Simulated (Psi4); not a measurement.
# AlNH5F (SMILES [NH3+][AlH2-][F]) at B2PLYP/6-311+G(d,p) (density fitting for correlation)

Aim: the vertical ionisation energy of AlNH5F at B2PLYP/6-311+G** (density fitting for correlation), from 2 runs. 

Program for the calculation: Psi4 1.11.

1 further run of the same task is left out (set aside as unsound or not needed).

## 1. The molecule

AlNH5F has 8 atoms, charge 0, and is taken as a singlet. SMILES: `[NH3+][AlH2-][F]`. Geometry: a GFN2-xTB relaxation, a rough one for these elements and not checked as a minimum.

Bond lengths: N1–Al2 2.077 Å, Al2–F3 1.661 Å, N1–H4 1.018 Å, N1–H5 1.015 Å, N1–H6 1.018 Å, Al2–H7 1.544 Å, Al2–H8 1.544 Å. Some angles: N1–Al2–F3 94.4°, N1–Al2–H7 100.8°, N1–Al2–H8 100.7°, F3–Al2–H7 116.7°, F3–Al2–H8 116.6°, Al2–N1–H4 108.1°, Al2–N1–H5 115.4°, Al2–N1–H6 108.1°, H7–Al2–H8 119.9°, H4–N1–H5 108.5°.

## 2. The energy at B2PLYP/6-311+G(d,p) (density fitting for correlation)

File run.py:

```python
import psi4

psi4.set_memory('1600 MB')
psi4.set_num_threads(1)
psi4.set_output_file('alfh5n.out', False)

m = psi4.geometry("""
N     -0.575430     0.776930    -0.227880
Al     0.571270    -0.897700     0.211280
F      1.772400    -0.035390     0.967820
H     -0.008000     1.411570    -0.786860
H     -1.440790     0.594200    -0.725840
H     -0.798560     1.246050     0.648020
H      0.879050    -1.416870    -1.209910
H     -0.399940    -1.678800     1.123360
symmetry c1
""")

psi4.set_options({
    'basis': '6-311+G**',
    'puream': True,
    'e_convergence': 1e-09,
    'd_convergence': 1e-08,
    'scf_type': 'pk',
    'dft_radial_points': 99,
    'dft_spherical_points': 590,
    'num_frozen_docc': 7,
})

energy_value = psi4.energy('b2plyp')
print(f'b2plyp energy: {energy_value:.10f} Eh')
```

Command:

```
python run.py
```

alfh5n.out:

```text
[...]
  Running in c1 symmetry.
[...]
  Nuclear repulsion =  113.154960667892112
[...]
  Multiplicity = 1
[...]
  Nalpha       = 17
  Nbeta        = 17
[...]
    Number of basis functions: 104
[...]
   @RKS iter   1:  -399.58416564124281   -7.01735e-01   7.11132e-03 DIIS/ADIIS
[...]
   @RKS iter  10:  -399.78482578609004   -4.49063e-12   3.81166e-09 DIIS
[...]
    Orbital Energies [Eh]
    ---------------------
    Doubly Occupied:
       1A    -57.009272     2A    -25.274477     3A    -14.910896
       4A     -4.407505     5A     -2.864515     6A     -2.863004
       7A     -2.860666     8A     -1.271811     9A     -1.071681
      10A     -0.629809    11A     -0.627028    12A     -0.539068
      13A     -0.485643    14A     -0.463533    15A     -0.454893
      16A     -0.383155    17A     -0.326608
[...]
  @RKS Final Energy:  -399.78482578609004
   => Energetics <=
    Nuclear Repulsion Energy =            113.1549606678921123
    One-Electron Energy =                -779.9583135950939550
    Two-Electron Energy =                 285.1968715761095154
    DFT Exchange-Correlation Energy =     -18.1783444349977472
    Empirical Dispersion Energy =           0.0000000000000000
    VV10 Nonlocal Energy =                  0.0000000000000000
    Total Energy =                       -399.7848257860900389
[...]
 Multipole Moments:
 ------------------------------------------------------------------------------------
     Multipole            Electronic (a.u.)      Nuclear  (a.u.)        Total (a.u.)
 ------------------------------------------------------------------------------------
 L = 1.  Multiply by 2.5417464519 to convert [e a0] to [Debye]
 Dipole X            :          4.0211292           -5.5561074           -1.5349782
 Dipole Y            :         -0.2160293            1.6096815            1.3936522
 Dipole Z            :          2.1769297           -2.8627962           -0.6858665
 Magnitude           :                                                    2.1837668
[...]
```

Standard output:

```text
b2plyp energy: -399.9426687139 Eh
```

Wall time 21 s (1 thread of Intel Xeon Platinum 8223CL at 3.00GHz (Skylake/Cascade Lake), shared host); peak memory 0.67 GiB.

## 3. The doublet cation

File job.in:

```
memory 1600 mb

molecule molecule1 {
  1 2
  N     -0.575430     0.776930    -0.227880
  Al     0.571270    -0.897700     0.211280
  F      1.772400    -0.035390     0.967820
  H     -0.008000     1.411570    -0.786860
  H     -1.440790     0.594200    -0.725840
  H     -0.798560     1.246050     0.648020
  H      0.879050    -1.416870    -1.209910
  H     -0.399940    -1.678800     1.123360
  symmetry c1
}

set globals {
  basis                6-311+G**
  reference            uks
  puream               true
  e_convergence        1e-09
  d_convergence        1e-08
  scf_type             pk
  dft_radial_points    99
  dft_spherical_points 590
  num_frozen_docc      7
  maxiter              200
}

E = energy('b2plyp')
```

Command:

```
psi4 job.in job.out -n 1
```

job.out:

```text
[...]
  Running in c1 symmetry.
[...]
  Nuclear repulsion =  113.154960667892112
[...]
  Multiplicity = 2
[...]
  Nalpha       = 17
  Nbeta        = 16
[...]
    Number of basis functions: 104
[...]
   @UKS iter   1:  -399.21966196937603   -3.37231e-01   6.90990e-03 ADIIS/DIIS
[...]
   @UKS iter  13:  -399.41302997602372   -5.74119e-12   5.23532e-09 DIIS
[...]
   @S^2 Observed:                7.812005958E-01
[...]
    Orbital Energies [Eh]
    ---------------------
    Alpha Occupied:
       1A    -57.301657     2A    -25.497670     3A    -15.100008
       4A     -4.697256     5A     -3.156378     6A     -3.151909
       7A     -3.151017     8A     -1.490933     9A     -1.257823
      10A     -0.814234    11A     -0.813608    12A     -0.796607
      13A     -0.707296    14A     -0.702489    15A     -0.691265
      16A     -0.664979    17A     -0.647435
    Alpha Virtual:
      18A     -0.165544    19A     -0.139068    20A     -0.124213
      21A     -0.101985    22A     -0.094253    23A     -0.061975
      24A     -0.047844    25A     -0.041929    26A     -0.030029
[...]
  @UKS Final Energy:  -399.41302997602372
   => Energetics <=
    Nuclear Repulsion Energy =            113.1549606678921123
    One-Electron Energy =                -771.7712469639898245
    Two-Electron Energy =                 277.2284583288980002
    DFT Exchange-Correlation Energy =     -18.0252020088239284
    Empirical Dispersion Energy =           0.0000000000000000
    VV10 Nonlocal Energy =                  0.0000000000000000
    Total Energy =                       -399.4130299760237222
[...]
 Multipole Moments:
 ------------------------------------------------------------------------------------
     Multipole            Electronic (a.u.)      Nuclear  (a.u.)        Total (a.u.)
 ------------------------------------------------------------------------------------
 L = 1.  Multiply by 2.5417464519 to convert [e a0] to [Debye]
 Dipole X            :          3.4820834           -5.5561074           -2.0740240
 Dipole Y            :         -1.9466023            1.6096815           -0.3369208
 Dipole Z            :          1.6899462           -2.8627962           -1.1728500
 Magnitude           :                                                    2.4063807
[...]
```

It took 36 s on 1 thread of Intel Xeon Platinum 8223CL at 3.00GHz (Skylake/Cascade Lake), shared host; peak memory 0.68 GiB.

## 4. Results

At B2PLYP/6-311+G** (density fitting for correlation), 7 core orbitals frozen:

| quantity | value |
| --- | --- |
| singlet AlNH5F: total energy | -399.94267 Eh |
| singlet AlNH5F: HOMO energy (SCF part's orbitals) | -8.89 eV |
| singlet AlNH5F: LUMO energy (SCF part's orbitals) | -0.07 eV |
| singlet AlNH5F: HOMO–LUMO gap (SCF part's orbitals) | 8.82 eV |
| doublet cation: total energy | -399.56722 Eh |
| doublet cation: HOMO energy (SCF part's orbitals) (highest over α and β) | -16.32 eV |
| doublet cation: LUMO energy (SCF part's orbitals) (lowest over α and β) | -11.36 eV |
| doublet cation: ⟨S²⟩ | 0.781 |
| vertical ionisation energy (to the doublet cation) | 10.217 eV |

**Reading.** Removing an electron at fixed nuclei costs 10.22 eV (236 kcal/mol). −ε(HOMO) before ionisation, 8.89 eV, is 1.33 eV below this ionisation energy.
